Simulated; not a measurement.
Run this with the DFT code, driven from Python and show what comes out.

`al2h5n_basis.py`:
```python
"""How the energy of Al2H5N converges with the basis."""

import dft


def main() -> None:
    al2h5n = (
        dft.Crystal.molecule()
        .atom("N", [-1.246, 0.6718, -1.2416])
        .atom("Al", [0.1558, 0.7347, -0.0151])
        .atom("Al", [1.093, -1.4034, 0.7833])
        .atom("H", [-2.0191, 0.2572, -0.7756])
        .atom("H", [-1.5722, 1.704, -1.4244])
        .atom("H", [0.7451, 2.1447, 0.5052])
        .atom("H", [2.3645, -1.3892, 1.841])
        .atom("H", [0.571, -2.7768, 0.2714])
    )

    calc = al2h5n.calculation().functional("HF")

    energies = {}
    for basis in ["STO-3G", "6-31G", "6-31G*", "def2-SVP", "def2-SVPD", "def2-TZVP", "def2-TZVPP"]:
        data = calc.basis(gaussian=basis).run(threads=1).report
        size = data["n_frozen"] + data["n_occupied"][0] + data["n_virtual"][0]
        energies[basis] = (data["reference_energy_ev"] / 27.211386246, data["free_energy_ev"] / 27.211386246)
        print(f"{basis:14s} {size:4d} orbitals  reference {energies[basis][0]:14.6f} Ha  total {energies[basis][1]:14.6f} Ha")

    last = energies["def2-TZVPP"][1]
    for basis, (_, total) in energies.items():
        print(f"{basis:14s} lies {27.211386 * (total - last):9.4f} eV above def2-TZVPP")


if __name__ == "__main__":
    main()
```

```console
$ python al2h5n_basis.py
STO-3G           28 orbitals  reference    -534.638129 Ha  total    -534.638129 Ha
6-31G            45 orbitals  reference    -541.074920 Ha  total    -541.074920 Ha
6-31G*           63 orbitals  reference    -541.141351 Ha  total    -541.141351 Ha
def2-SVP         75 orbitals  reference    -540.977714 Ha  total    -540.977714 Ha
def2-SVPD       108 orbitals  reference    -540.989771 Ha  total    -540.989771 Ha
def2-TZVP       135 orbitals  reference    -541.217043 Ha  total    -541.217043 Ha
def2-TZVPP      185 orbitals  reference    -541.219315 Ha  total    -541.219315 Ha
STO-3G         lies  179.0832 eV above def2-TZVPP
6-31G          lies    3.9292 eV above def2-TZVPP
6-31G*         lies    2.1215 eV above def2-TZVPP
def2-SVP       lies    6.5743 eV above def2-TZVPP
def2-SVPD      lies    6.2462 eV above def2-TZVPP
def2-TZVP      lies    0.0618 eV above def2-TZVPP
def2-TZVPP     lies    0.0000 eV above def2-TZVPP
```

Against STO-3G: 6-31G -6436.8 mHa, 6-31G* -6503.2 mHa, def2-SVP -6339.6 mHa, def2-SVPD -6351.6 mHa, def2-TZVP -6578.9 mHa and def2-TZVPP -6581.2 mHa. The last step alone is -2.27 mHa (these two sets differ little on atoms other than hydrogen).

These settings explore the input space; basis and method may be short of convergence. The geometry is a force-field or estimated start, not a minimum of this method, and the last set is no limit. Much of the fall in a total is atomic energy, which cancels in bond and reaction energies. Totals across families of basis sets mostly measure their core functions. It ran for 4.5 s on 1 thread of Intel(R) Xeon(R) Platinum 8488C (Sapphire Rapids), on a shared host, peak memory 0.33 GiB.

(Lines on the test bed's own set-up are left out of the output.)
